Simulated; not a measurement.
Relaxation of methanol (intended: SMILES CO; flat 2D drawing taken as the geometry). Method: PBE-D3(BJ)/def2-TZVP, restricted.

Input:
```yaml
crystal:
  periodic: [false, false, false]
  atoms:
    - { symbol: C, position_ang: [0.3873, 0.0617, 0.0] }
    - { symbol: O, position_ang: [-0.8303, -0.6413, 0.0] }
    - { symbol: H, position_ang: [1.3364, 0.6097, 0.0] }
    - { symbol: H, position_ang: [0.9313, -0.8807, 0.0] }
    - { symbol: H, position_ang: [-0.1604, 1.0103, 0.0] }
    - { symbol: H, position_ang: [-1.6643, -0.1597, 0.0] }
basis:
  gaussian: { orbitals: def2-TZVP }
hamiltonian:
  xc: pbe
  dispersion: d3bj
magnetization:
  spin_polarized: false
relax:
  f_tol: 0.004
  max_steps: 150
  escape_saddle: false
```

Output:

```
[...]
the calculation of the forces begins
reference -3146.03523271 eV, -115.6146623429 hartree; 9, 9 occupied and 77, 77 virtual orbitals, 507 factors
relax step   5: F+E_penalty+E_count = -3146.08647142 eV  Δ(F+E_penalty+E_count) = -9.516e-1 eV  max|allowed force component| = 1.688e0 eV/Å  Δτ_max = 0.1953 Å  (27 SCF iters, accepted)
these checks for a lower state are left out or cut short: starts, cluster_reference, orbital_swaps, neighbouring_geometries, increment
integrals: 0.01 GiB planned
507 factors; their error is unknown
mean field: 0.16 GiB planned
mean field evaluation 96: about -3146.3411 eV, gradient 5.7e-3 eV
mean field -3146.34109531 eV, -115.6259025860 hartree, gradient 1.9e-5 eV, S^2 0.000000; 0 other end points of the search recorded, 0 dependent functions left out
the calculation of the forces begins
reference -3146.34112717 eV, -115.6259037570 hartree; 9, 9 occupied and 77, 77 virtual orbitals, 507 factors
relax step   6: F+E_penalty+E_count = -3146.39252145 eV  Δ(F+E_penalty+E_count) = -3.061e-1 eV  max|allowed force component| = 8.764e-1 eV/Å  Δτ_max = 0.2000 Å  (33 SCF iters, accepted)
these checks for a lower state are left out or cut short: starts, cluster_reference, orbital_swaps, neighbouring_geometries, increment
integrals: 0.01 GiB planned
507 factors; their error is unknown
mean field: 0.16 GiB planned
mean field -3146.39105391 eV, -115.6277385306 hartree, gradient 1.7e-5 eV, S^2 0.000000; 0 other end points of the search recorded, 0 dependent functions left out
the calculation of the forces begins
reference -3146.39108554 eV, -115.6277396930 hartree; 9, 9 occupied and 77, 77 virtual orbitals, 507 factors
relax step   7: F+E_penalty+E_count = -3146.44254429 eV  Δ(F+E_penalty+E_count) = -5.002e-2 eV  max|allowed force component| = 2.342e-1 eV/Å  Δτ_max = 0.0562 Å  (28 SCF iters, accepted)
these checks for a lower state are left out or cut short: starts, cluster_reference, orbital_swaps, neighbouring_geometries, increment
integrals: 0.01 GiB planned
507 factors; their error is unknown
mean field: 0.16 GiB planned
mean field -3146.39441305 eV, -115.6278619768 hartree, gradient 1.6e-5 eV, S^2 0.000000; 0 other end points of the search recorded, 0 dependent functions left out
the calculation of the forces begins
reference -3146.39444447 eV, -115.6278631316 hartree; 9, 9 occupied and 77, 77 virtual orbitals, 507 factors
relax step   8: F+E_penalty+E_count = -3146.44601255 eV  Δ(F+E_penalty+E_count) = -3.468e-3 eV  max|allowed force component| = 1.516e-1 eV/Å  Δτ_max = 0.0299 Å  (28 SCF iters, accepted)
these checks for a lower state are left out or cut short: starts, cluster_reference, orbital_swaps, neighbouring_geometries, increment
integrals: 0.01 GiB planned
507 factors; their error is unknown
mean field: 0.16 GiB planned
mean field -3146.40060672 eV, -115.6280895902 hartree, gradient 9.8e-6 eV, S^2 0.000000; 0 other end points of the search recorded, 0 dependent functions left out
the calculation of the forces begins
reference -3146.40063796 eV, -115.6280907381 hartree; 9, 9 occupied and 77, 77 virtual orbitals, 507 factors
relax step   9: F+E_penalty+E_count = -3146.45215681 eV  Δ(F+E_penalty+E_count) = -6.144e-3 eV  max|allowed force component| = 7.056e-1 eV/Å  Δτ_max = 0.0963 Å  (26 SCF iters, accepted)
these checks for a lower state are left out or cut short: starts, cluster_reference, orbital_swaps, neighbouring_geometries, increment
integrals: 0.01 GiB planned
507 factors; their error is unknown
mean field: 0.16 GiB planned
mean field -3146.40475508 eV, -115.6282420395 hartree, gradient 1.4e-5 eV, S^2 0.000000; 0 other end points of the search recorded, 0 dependent functions left out
the calculation of the forces begins
reference -3146.40478609 eV, -115.6282431790 hartree; 9, 9 occupied and 77, 77 virtual orbitals, 507 factors
relax step  10: F+E_penalty+E_count = -3146.45630490 eV  Δ(F+E_penalty+E_count) = -4.148e-3 eV  max|allowed force component| = 6.997e-1 eV/Å  Δτ_max = 0.0425 Å  (26 SCF iters, accepted)
these checks for a lower state are left out or cut short: starts, cluster_reference, orbital_swaps, neighbouring_geometries, increment
integrals: 0.01 GiB planned
507 factors; their error is unknown
mean field: 0.16 GiB planned
mean field evaluation 128: about -3146.4538 eV, gradient 5.9e-1 eV
mean field -3146.43975778 eV, -115.6295283650 hartree, gradient 1.3e-5 eV, S^2 0.000000; 0 other end points of the search recorded, 0 dependent functions left out
the calculation of the forces begins
reference -3146.43978839 eV, -115.6295294899 hartree; 9, 9 occupied and 77, 77 virtual orbitals, 507 factors
relax step  11: F+E_penalty+E_count = -3146.49132255 eV  Δ(F+E_penalty+E_count) = -3.502e-2 eV  max|allowed force component| = 1.483e-1 eV/Å  Δτ_max = 0.2000 Å  (32 SCF iters, accepted)
these checks for a lower state are left out or cut short: starts, cluster_reference, orbital_swaps, neighbouring_geometries, increment
integrals: 0.01 GiB planned
507 factors; their error is unknown
mean field: 0.16 GiB planned
mean field -3146.44216784 eV, -115.6296169329 hartree, gradient 1.3e-5 eV, S^2 0.000000; 0 other end points of the search recorded, 0 dependent functions left out
the calculation of the forces begins
reference -3146.44219837 eV, -115.6296180550 hartree; 9, 9 occupied and 77, 77 virtual orbitals, 507 factors
relax step  12: F+E_penalty+E_count = -3146.49374685 eV  Δ(F+E_penalty+E_count) = -2.424e-3 eV  max|allowed force component| = 4.999e-2 eV/Å  Δτ_max = 0.0407 Å  (27 SCF iters, accepted)
these checks for a lower state are left out or cut short: starts, cluster_reference, orbital_swaps, neighbouring_geometries, increment
integrals: 0.01 GiB planned
507 factors; their error is unknown
mean field: 0.16 GiB planned
mean field -3146.44221114 eV, -115.6296185241 hartree, gradient 1.4e-5 eV, S^2 0.000000; 0 other end points of the search recorded, 0 dependent functions left out
the calculation of the forces begins
reference -3146.44224169 eV, -115.6296196470 hartree; 9, 9 occupied and 77, 77 virtual orbitals, 507 factors
relax step  13: F+E_penalty+E_count = -3146.49380083 eV  Δ(F+E_penalty+E_count) = -5.398e-5 eV  max|allowed force component| = 4.248e-2 eV/Å  Δτ_max = 0.0040 Å  (29 SCF iters, accepted)
these checks for a lower state are left out or cut short: starts, cluster_reference, orbital_swaps, neighbouring_geometries, increment
integrals: 0.01 GiB planned
507 factors; their error is unknown
mean field: 0.16 GiB planned
mean field -3146.44224608 eV, -115.6296198081 hartree, gradient 1.4e-5 eV, S^2 0.000000; 0 other end points of the search recorded, 0 dependent functions left out
the calculation of the forces begins
reference -3146.44227662 eV, -115.6296209306 hartree; 9, 9 occupied and 77, 77 virtual orbitals, 507 factors
relax step  14: F+E_penalty+E_count = -3146.49383331 eV  Δ(F+E_penalty+E_count) = -3.248e-5 eV  max|allowed force component| = 1.660e-2 eV/Å  Δτ_max = 0.0021 Å  (29 SCF iters, accepted)
these checks for a lower state are left out or cut short: starts, cluster_reference, orbital_swaps, neighbouring_geometries, increment
integrals: 0.01 GiB planned
507 factors; their error is unknown
mean field: 0.16 GiB planned
mean field evaluation 160: about -3146.4423 eV, gradient 5.7e-3 eV
mean field -3146.44225623 eV, -115.6296201812 hartree, gradient 1.4e-5 eV, S^2 0.000000; 0 other end points of the search recorded, 0 dependent functions left out
the calculation of the forces begins
reference -3146.44228677 eV, -115.6296213036 hartree; 9, 9 occupied and 77, 77 virtual orbitals, 507 factors
relax step  15: F+E_penalty+E_count = -3146.49384272 eV  Δ(F+E_penalty+E_count) = -9.412e-6 eV  max|allowed force component| = 4.065e-4 eV/Å  Δτ_max = 0.0014 Å  (29 SCF iters, accepted)
integrals: 0.01 GiB planned
507 factors; their error is unknown
mean field: 0.16 GiB planned
mean field -3146.44225623 eV, -115.6296201812 hartree, gradient 1.4e-5 eV, S^2 0.000000; 1 other end points of the search recorded, 0 dependent functions left out
the calculation of the forces begins
reference -3146.44228677 eV, -115.6296213036 hartree; 9, 9 occupied and 77, 77 virtual orbitals, 507 factors
Total energy: -3146.49387326 eV, -115.6315170723 hartree
Atom 0 at     0.338160     0.116910     0.038078 Å, force     0.000407     0.000262    -0.000206 eV/Å
Atom 1 at    -0.837876    -0.293811    -0.655815 Å, force     0.000012     0.000085     0.000152 eV/Å
Atom 2 at     1.083779     0.369187    -0.727077 Å, force    -0.000117    -0.000125    -0.000054 eV/Å
Atom 3 at     0.755697    -0.684565     0.674224 Å, force    -0.000224    -0.000153     0.000051 eV/Å
Atom 4 at     0.169631     1.012877     0.662748 Å, force    -0.000184     0.000024     0.000071 eV/Å
Atom 5 at    -1.509391    -0.520598     0.007842 Å, force     0.000106    -0.000094    -0.000016 eV/Å
Dipole moment:     0.015129     0.007720     0.339379 e Å
```

Vibrations at the relaxed geometry, end of the output:

```
mean field -3146.44218113 eV, -115.6296174215 hartree, gradient 1.5e-6 eV, S^2 0.000000; 0 other end points of the search recorded, 0 dependent functions left out
the calculation of the forces begins
reference -3146.44221222 eV, -115.6296185640 hartree; 9, 9 occupied and 77, 77 virtual orbitals, 507 factors
Total energy: -3146.49387411 eV, -115.6315171033 hartree
Atom 0 at     0.338160     0.116910     0.038078 Å, force     0.000367     0.000226    -0.000174 eV/Å
Atom 1 at    -0.837876    -0.293811    -0.655815 Å, force    -0.000010     0.000093     0.000103 eV/Å
Atom 2 at     1.083778     0.369187    -0.727077 Å, force    -0.000112    -0.000118    -0.000047 eV/Å
Atom 3 at     0.755697    -0.684565     0.674224 Å, force    -0.000216    -0.000151     0.000049 eV/Å
Atom 4 at     0.169631     1.012877     0.662748 Å, force    -0.000168     0.000046     0.000064 eV/Å
Atom 5 at    -1.509391    -0.520598     0.007842 Å, force     0.000139    -0.000096     0.000005 eV/Å
Dipole moment:     0.015131     0.007720     0.339381 e Å
Vibrations: 301.12 1013.24 1056.01 1128.05 1332.90 1426.34 1439.49 1457.31 2916.28 2962.77 3046.53 3710.48 cm⁻¹, zero-point energy 1.350840 eV
```

Outcome: the intended bonds are there; minimum. The run left the plane of its flat start without a push: numerical noise or an electronic solution of lower symmetry broke it. Bonds are judged by distance (1.2 times the sum of covalent radii, 1.32 for bridging hydrogen, 1.5 where pieces are held stiffly; atoms across a flat four-ring of two O, N, S or halogen bridges, and doubly bridged s-block atoms, are not joined).
